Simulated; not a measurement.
# [AlH4]− (SMILES [AlH4-]): levels of theory compared

We compute a comparison of 6 runs (UB3LYP/6-31G, UPBE/3-21G, CCSDT/3-21G, CCSDTQ/6-31G, UCCSD(T)/3-21G, UCCSD(T)/6-31G) of [AlH4]−. 

The results are computed with an electronic-structure code.

2 further runs of the same task are left out: 2 set aside as unsound or not needed.

### Step 1. The system as given

[AlH4]− has 5 atoms, charge -1, and is taken as a singlet. SMILES: `[AlH4-]`. The H2–Al1 distance was set to 2.034 Å, away from the relaxed value.

Bond lengths: Al1–H3 1.628 Å, Al1–H4 1.628 Å, Al1–H5 1.627 Å. Angles: H3–Al1–H4 109.5°, H3–Al1–H5 109.4°, H4–Al1–H5 109.6°.

### Step 2. A single-point energy at UB3LYP/6-31G (run 1)

job.yaml reads:

```yaml
crystal:
  periodic: [false, false, false]
  atoms:
    - {symbol: Al, position_ang: [-0.360868, 0.126130, -0.140439]}
    - {symbol: H, position_ang: [1.443510, -0.504270, 0.556410]}
    - {symbol: H, position_ang: [-1.543818, -0.478430, 0.799771]}
    - {symbol: H, position_ang: [-0.564688, -0.391060, -1.670069]}
    - {symbol: H, position_ang: [-0.417518, 1.751920, -0.103109]}
basis:
  gaussian: {orbitals: 6-31G}
total_charge: -1
magnetization: {spin_polarized: true, initial_magnetization: 0}
hamiltonian: {xc: {name: B3LYP}}
accuracy: high
```

Launch:

```
$ dft run job.yaml --threads 1 --pin off --max-ram 2610MiB --events-out events.jsonl --progress --plain --runs-dir runs
```

Output:

```text
Warning: RAYON_NUM_THREADS=1 ignored (pool sized by the plan → 1); use --threads N
Functional definition: B3LYP
  name "B3LYP"
  parameter a0 = 0.2
  parameter ax = 0.72
  parameter ac = 0.81
  exchange = (1 - a0 - ax)*slater_x + ax*b88_x + a0*exact_x
  correlation = (1 - ac)*vwn_rpa_c + ac*lyp_c
482 factors; integrals over basis functions are off by at most 2.8e-9 eV
mean field evaluation 1: about -6661.3348 eV, gradient 6.7e0 eV
mean field evaluation 2: about -6661.6161 eV, gradient 3.6e0 eV
mean field evaluation 4: about -6661.7471 eV, gradient 4.9e-1 eV
mean field evaluation 8: about -6661.7783 eV, gradient 2.2e-3 eV
mean field evaluation 16: about -6661.7783 eV, gradient 2.5e-7 eV
mean field -6661.77825078 eV, -244.8158352008 hartree, gradient 3.7e-8 eV, S^2 0.000000; 0 other end points of the search recorded, 0 dependent functions left out
reference -6661.77828880 eV, -244.8158365979 hartree; 9, 9 occupied and 12, 12 virtual orbitals, 482 factors
Total energy: -6661.77828880 eV, -244.8158365979 hartree
```

Run time: 2.2 s. Hardware: 1 thread of Arm Neoverse V1, shared host; peak memory 0.12 GiB.

### Step 3. A single-point energy at UPBE/3-21G (run 2)

Changes to job.yaml since step 2:

```diff
@@ -9,6 +9,6 @@
 basis:
-  gaussian: {orbitals: 6-31G}
+  gaussian: {orbitals: 3-21G.json}
 total_charge: -1
-magnetization: {spin_polarized: true, initial_magnetization: 0}
-hamiltonian: {xc: {name: B3LYP}}
+magnetization: {spin_polarized: true}
+hamiltonian: {xc: {name: PBE}}
 accuracy: high
```

The basis set 3-21G is read from a file made from the Basis Set Exchange's data (not shown).

Launch:

```
$ dft run job.yaml --threads 1 --pin off --max-ram 2610MiB --events-out events.jsonl --progress --plain --runs-dir runs
```

Output:

```text
Warning: RAYON_NUM_THREADS=1 ignored (pool sized by the plan → 1); use --threads N
Functional definition: PBE
  name "PBE"
  parameter kappa = 0.804
  parameter beta = 0.06672455060314922
  exchange = pbe_x(kappa = kappa, mu = beta*pi^2/3)
  correlation = pbe_c(beta = beta)
422 factors; integrals over basis functions are off by at most 3.0e-9 eV
mean field evaluation 1: about -6620.0301 eV, gradient 7.9e0 eV
mean field evaluation 2: about -6620.1522 eV, gradient 6.6e0 eV
mean field evaluation 4: about -6620.5907 eV, gradient 1.9e-1 eV
mean field evaluation 8: about -6620.5869 eV, gradient 1.9e-3 eV
mean field -6620.58692323 eV, -243.3020818339 hartree, gradient 4.3e-8 eV, S^2 0.000000; 0 other end points of the search recorded, 0 dependent functions left out
reference -6620.58692692 eV, -243.3020819692 hartree; 9, 9 occupied and 12, 12 virtual orbitals, 422 factors
Total energy: -6620.58692692 eV, -243.3020819692 hartree
```

Wall time 1.4 s (1 thread of Arm Neoverse V1, shared host); peak memory 0.12 GiB.

### Step 4. The energy at CCSDT/3-21G (run 3)

Changes to job.yaml since step 3:

```diff
@@ -11,4 +11,4 @@
 total_charge: -1
-magnetization: {spin_polarized: true}
-hamiltonian: {xc: {name: PBE}}
+correlation: {method: ccsdt, frozen_orbitals: {Al: 5, H: 0}}
 accuracy: high
+scf: {omitted_lower_state_checks: [cluster_reference, increment]}
```

The basis set 3-21G is read from a file made from the Basis Set Exchange's data (not shown).

Launch:

```
$ dft run job.yaml --threads 1 --pin off --max-ram 2610MiB --events-out events.jsonl --progress --plain --runs-dir runs
```

Output, cut to the lines that bear on the results:

```text
Warning: RAYON_NUM_THREADS=1 ignored (pool sized by the plan → 1); use --threads N
Functional definition: HF
  name "HF"
[...]
422 factors; integrals over basis functions are off by at most 3.0e-9 eV
[...]
mean field -6608.55707805 eV, -242.8599931773 hartree, gradient 5.7e-9 eV, S^2 0.000000; 0 other end points of the search recorded, 0 dependent functions left out
5 core orbitals not correlated: weight in the atoms' cores, before any rotation towards them, 1.000 or more for the frozen orbitals, at most 0.000 for the correlated occupied ones
reference -6608.55707805 eV, -242.8599931773 hartree; 4, 4 occupied and 12, 12 virtual orbitals, 422 factors
second order -1.48965553 eV of doubles, -0.00000000 eV of singles
cycle   1  -1.88727280 eV  change   -4.0e-1 eV  update   6.1e-2
[...]
cycle  20  -2.15769987 eV  change  -2.1e-10 eV  update  2.5e-10
Total energy: -6610.71477791 eV, -242.9392871848 hartree
Checks for a lower state left out: cluster_reference, increment
```

Run time: 0.34 s. Hardware: 1 thread of Arm Neoverse V1, shared host.

Runs 4 to 5 aren't shown in full; the table further down has their settings and results.

### Step 5. A single-point energy at UCCSD(T)/6-31G (run 6)

input.yaml reads:

```yaml
crystal:
  periodic: [false, false, false]
  atoms:
    - {symbol: Al, position_ang: [-0.360868, 0.126130, -0.140439]}
    - {symbol: H, position_ang: [1.443510, -0.504270, 0.556410]}
    - {symbol: H, position_ang: [-1.543818, -0.478430, 0.799771]}
    - {symbol: H, position_ang: [-0.564688, -0.391060, -1.670069]}
    - {symbol: H, position_ang: [-0.417518, 1.751920, -0.103109]}
basis:
  gaussian:
    orbitals: 6-31G
total_charge: -1
magnetization:
  spin_polarized: true
correlation:
  method: ccsd_t
  frozen_orbitals: {Al: 5, H: 0}
accuracy: high
scf:
  omitted_lower_state_checks: [cluster_reference, increment]
```

Launch:

```
$ dft run input.yaml --threads 1 --pin off --max-ram 2610MiB --events-out events.jsonl --progress --plain --runs-dir runs
```

Output, cut to the lines that bear on the results:

```text
Warning: RAYON_NUM_THREADS=1 ignored (pool sized by the plan → 1); use --threads N
[... 2 set-up lines as earlier in the session ...]
[...]
482 factors; integrals over basis functions are off by at most 2.8e-9 eV
[...]
mean field -6644.15229687 eV, -244.1680933418 hartree, gradient 5.5e-9 eV, S^2 0.000000; 0 other end points of the search recorded, 0 dependent functions left out
5 core orbitals not correlated: weight in the atoms' cores, before any rotation towards them, 1.000 or more for the frozen orbitals, at most 0.000 for the correlated occupied ones
reference -6644.15229687 eV, -244.1680933418 hartree; 4, 4 occupied and 12, 12 virtual orbitals, 482 factors
second order -1.49439207 eV of doubles, -0.00000000 eV of singles
cycle   1  -1.89875997 eV  change   -4.0e-1 eV  update   5.9e-2
[...]
cycle  18  -2.12999286 eV  change   4.6e-11 eV  update  4.7e-10
perturbative correction -0.02602118 eV, -0.0009562606 hartree
Total energy: -6646.30831091 eV, -244.2473253963 hartree
Checks for a lower state left out: cluster_reference, increment
```

It took 0.32 s on 1 thread of Arm Neoverse V1, shared host.

### Step 6. The series

```tsv
run	level	frozen core orbitals	energy (Eh)	wall time
1	UB3LYP/6-31G	–	-244.815837	2.2 s
2	UPBE/3-21G	–	-243.302082	1.4 s
3	CCSDT/3-21G	5	-242.939287	0.34 s
4	CCSDTQ/6-31G	5	-244.247817	4.8 s
5	UCCSD(T)/3-21G	5	-242.938847	0.24 s
6	UCCSD(T)/6-31G	5	-244.247325	0.32 s
```

### Step 7. What came out

| quantity | value |
| --- | --- |
| run 6: total energy | -244.24733 Eh |
| run 6: correlation energy (5 core orbitals frozen) | -79.2 mEh |
| run 6: (T) correction | -0.96 mEh |
| run 6: T1 diagnostic | 0.015 |

What this shows: Totals of different functionals can't be ranked against each other. All runs together took 9.3 s, the longest 4.8 s.
